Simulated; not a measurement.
## Rock-salt MgSe: elastic constant C11 by level of theory

No measured value is used here.

| level (code) | value (GPa) | cell (Å³/atom) |
|---|---|---|
| LDA | 136 | 19.59 |
| PBE | 114 | 20.89 |
| PBEsol | … | 20.23 |
| r²SCAN | 125 | 20.48 |
| HSE06 | 125 | 20.40 |

Complete the blanks.


- PBEsol, value (GPa): 127

Each level is taken at its own relaxed cell. Cutoffs and k meshes differ between the levels. The program's density-functional and Hartree–Fock values are scalar-relativistic unless marked +SOC, with PAW data made under PBE.
